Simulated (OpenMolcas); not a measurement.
# CH (SMILES [CH]) at 6 levels

Wanted: a comparison of 6 runs (UHF/6-31G*, UM06-2X/6-31G*, UPBE/6-31G*, UPBE0/6-31G*, USVWN5/6-31G*, ROCCSD(T)/6-31G*) of CH. 

The results are computed with OpenMolcas 26.06.

**1. The structure to begin with**

CH has 2 atoms, charge 0, and is taken as a doublet. As SMILES, `[CH]`. The C1–H2 distance was set to 1.964 Å, away from the relaxed value.

**2. A single-point energy at UHF/6-31G(d) (spherical functions) (run 1)**

The input, test.inp:

```
&GATEWAY
BASLIB
$CurrDir
COORD
2
angstrom
C        0.000000       0.000000      -0.845900
H        0.000000       0.000000       1.118400
BASIS
6-31Gs
GROUP
NoSym
&SEWARD
&SCF
UHF
SPIN
2
THRESHOLDS
1e-10 1e-07 1e-07 1e-05
PRORBITALS
1 1
```

The basis set 6-31G* is read from a file made from the Basis Set Exchange's data (not shown).

The run is started by

```console
$ export MOLCAS_MEM=1860
$ pymolcas test.inp > test.log
```

Log:

```text
--- Start Module: gateway ---
[...]
--- Stop Module: gateway /rc=_RC_ALL_IS_WELL_ ---
--- Start Module: seward ---
[...]
      Basis functions           16
--- Stop Module: seward /rc=_RC_ALL_IS_WELL_ ---
--- Start Module: scf ---
[...]
       Convergence after  32 Iterations
[...]
::    Total SCF energy                                -38.1852199014
[...]
      Total spin, S                                     0.8174415983
[...]
      Total electronic charge=    7.000000
      Total            charge=   -0.000000
[...]
      Dipole Moment (debye):
      Origin of the operator (angstrom)=    0.0000    0.0000   -0.6937
                   X= -1.8616E-16               Y=  2.0476E-16               Z= -1.0404E-01           Total=  1.0404E-01
      Quadrupole Moment (debye*angstrom):
[...]
--- Stop Module: scf /rc=_RC_ALL_IS_WELL_ ---
[...]
```

Run time: 1.9 s. Hardware: 1 thread of Arm Neoverse V2, shared host; peak memory 0.37 GiB.

**3. A single-point energy at UM06-2X/6-31G(d) (spherical functions) (run 2)**

The input, test.inp:

```
* CH Kohn-Sham DFT
&gateway
baslib=$CurrDir
coord
2
angstrom
C        0.000000       0.000000      -0.845900
H        0.000000       0.000000       1.118400
basis=6-31Gs
group=NoSym
&seward
gridinput
Grid=UltraFine
End of Grid
&scf
uhf
spin=2
ksdft=M062X
thresholds=1e-10 1e-07 1e-07 1e-05
prorbitals=1 1
```

The basis set 6-31G* is read from a file made from the Basis Set Exchange's data (not shown).

The run is started by

```console
$ export MOLCAS_MEM=1860
$ pymolcas test.inp > test.log
```

Log:

```text
--- Start Module: gateway ---
[...]
--- Stop Module: gateway /rc=_RC_ALL_IS_WELL_ ---
--- Start Module: seward ---
[...]
      Basis functions           16
--- Stop Module: seward /rc=_RC_ALL_IS_WELL_ ---
--- Start Module: scf ---
[...]
       Convergence after 202 Iterations
[...]
::    Total KS-DFT energy                             -38.3559187009
[...]
      Total spin, S                                     0.6553637713
[...]
      Total electronic charge=    7.000000
      Total            charge=   -0.000000
[...]
      Dipole Moment (debye):
      Origin of the operator (angstrom)=    0.0000    0.0000   -0.6937
                   X= -3.0736E-08               Y=  8.4882E-09               Z= -2.2812E-01           Total=  2.2812E-01
      Quadrupole Moment (debye*angstrom):
[...]
--- Stop Module: scf /rc=_RC_ALL_IS_WELL_ ---
[...]
```

It took 45 s on 1 thread of Arm Neoverse V2, shared host; peak memory 0.37 GiB.

**4. The energy at UPBE/6-31G(d) (spherical functions) (run 3)**

The input, test.inp:

```
* CH Kohn-Sham DFT

&GATEWAY
  BasLib = $CurrDir
  Coord
  2
  angstrom
  C        0.000000       0.000000      -0.845900
  H        0.000000       0.000000       1.118400
  Basis = 6-31Gs
  Group = NoSym

&SEWARD
  GridInput
  Grid=UltraFine
  End of Grid

&SCF
  UHF
  Spin = 2
  KSDFT = PBE
  Thresholds = 1e-10 1e-07 1e-07 1e-05
  PrOrbitals = 1 1
```

The basis set 6-31G* is read from a file made from the Basis Set Exchange's data (not shown).

The run is started by

```console
$ export MOLCAS_MEM=1860
$ pymolcas test.inp > test.log
```

Log:

```text
--- Start Module: gateway ---
[...]
--- Stop Module: gateway /rc=_RC_ALL_IS_WELL_ ---
--- Start Module: seward ---
[...]
      Basis functions           16
--- Stop Module: seward /rc=_RC_ALL_IS_WELL_ ---
--- Start Module: scf ---
[...]
       Convergence after  16 Iterations
[...]
::    Total KS-DFT energy                             -38.3232567811
[...]
      Total spin, S                                     0.5293848604
[...]
      Total electronic charge=    7.000000
      Total            charge=   -0.000000
[...]
      Dipole Moment (debye):
      Origin of the operator (angstrom)=    0.0000    0.0000   -0.6937
                   X= -1.2767E-16               Y=  1.4981E-16               Z= -2.8429E-01           Total=  2.8429E-01
      Quadrupole Moment (debye*angstrom):
[...]
--- Stop Module: scf /rc=_RC_ALL_IS_WELL_ ---
[...]
```

Wall time 3.9 s (1 thread of Arm Neoverse V2, shared host); peak memory 0.37 GiB.

Runs 4 to 5 aren't shown in full; the table further down has their settings and results.

**5. The energy at ROCCSD(T)/6-31G(d) (spherical functions) (run 6)**

The input, test.inp:

```
* CH CCSD(T)

&GATEWAY
  BasLib = $CurrDir
  Coord
  2
  angstrom
  C        0.000000       0.000000      -0.845900
  H        0.000000       0.000000       1.118400
  Basis = 6-31Gs
  Group = NoSym

&SEWARD

&SCF
  UHF
  Spin = 2
  Thresholds = 1e-10 1e-07 1e-07 1e-05
  PrOrbitals = 1 1

&RASSCF
  FileOrb = $Project.UnaOrb
  Spin = 2
  Nactel = 1 0 0
  Inactive = 3
  Ras2 = 1
  OutOrbitals = Canonical
  OrbListing = Nothing

&MOTRA
  JobIph
  Frozen = 1

&CCSDT
  CCT
  Triples = 3
  Iterations = 80
  Accuracy = 1e-08
  Extrapolation = 5 4
```

The basis set 6-31G* is read from a file made from the Basis Set Exchange's data (not shown).

The run is started by

```console
$ export MOLCAS_MEM=1860
$ pymolcas test.inp > test.log
```

Log:

```text
--- Start Module: gateway ---
[...]
--- Stop Module: gateway /rc=_RC_ALL_IS_WELL_ ---
[...]
      Basis functions           16
[...]
       Convergence after  32 Iterations
[...]
::    Total SCF energy                                -38.1852199014
[...]
      Total spin, S                                     0.8174415983
[...]
      Number of active orbitals                  1
[...]
      Spin quantum number                      0.5
[...]
      Active orbitals                            1
[...]
      Number of CSFs                             1
[...]
      Number of root(s) required                 1
[...]
      Convergence after 10 iterations
[...]
      printout of CI-coefficients larger than  0.05 for root  1
      energy=     -38.140438
      conf/sym  1     Coeff  Weight
             1  u   1.00000 1.00000
      Natural orbitals and occupation numbers for root  1
      sym 1:   1.000000
      ************************************************************************************************************************
      *                                                    Final results                                                     *
[...]
::    RASSCF root number  1 Total energy:    -38.14043827
[...]
      Total electronic charge=    7.000000
      Total            charge=   -0.000000
[...]
      Dipole Moment (debye):
      Origin of the operator (angstrom)=    0.0000    0.0000   -0.6937
                   X= -3.7540E-16               Y=  5.2795E-17               Z= -6.0839E-01           Total=  6.0839E-01
      Quadrupole Moment (debye*angstrom):
[...]
--- Start Module: motra ---
[...]
      *** WARNING: Default frozen orbitals is overwritten by user input.
      *** Default values:   1
[...]
--- Stop Module: motra /rc=_RC_ALL_IS_WELL_ ---
--- Start Module: ccsdt ---
[...]
      Convergence after                    20  Iterations
      Total energy (diff) :     -38.27613849      -0.00000001
[...]
 METHOD                       : CCSD+T(CCSD)+<T3(1)WT1>+<T3(1)UT2> = CCSD(T)
[...]
       CCSD     =       -38.2761384903974
[...]
--- Stop Module: ccsdt /rc=_RC_ALL_IS_WELL_ ---
[...]
```

Wall time 2.5 s (1 thread of Arm Neoverse V2, shared host); peak memory 0.37 GiB.

**6. All runs side by side**

```tsv
run	level	integration grid	frozen core orbitals	energy (Eh)	dipole moment (D)	HOMO energy (eV)	LUMO energy (eV)	wall time
1	UHF/6-31G* (spherical functions)	–	–	-38.185220	0.10	-11.81	1.27	1.9 s
2	UM06-2X/6-31G* (spherical functions)	UltraFine	–	-38.355919	0.23	-8.84	-2.64	45 s
3	UPBE/6-31G* (spherical functions)	UltraFine	–	-38.323257	0.28	-5.99	-5.45	3.9 s
4	UPBE0/6-31G* (spherical functions)	UltraFine	–	-38.324226	0.22	-7.70	-3.96	3.9 s
5	USVWN5/6-31G* (spherical functions)	UltraFine	–	-37.983509	0.15	-5.85	-5.77	2.8 s
6	ROCCSD(T)/6-31G* (spherical functions)	–	1	-38.281193	–	–	–	2.5 s
```

**7. What came out**

```
             quantity         value
  run 6: total energy  -38.28119 Eh
run 6: (T) correction     -5.05 mEh
```

**Reading.** Over runs 1, 2, 3, 4, 5 the dipole moment (its size) runs from 0.10 D (UHF/6-31G*) to 0.28 D (UPBE/6-31G*). Totals of different functionals can't be ranked against each other. Spin contamination of the reference: run 1 ⟨S²⟩ = 1.49, run 2 ⟨S²⟩ = 1.08, run 4 ⟨S²⟩ = 1.04. Where it is this large, the reference is a mixture of spin states, and values that rest on it are in doubt. All runs together took 60 s, the longest 45 s.
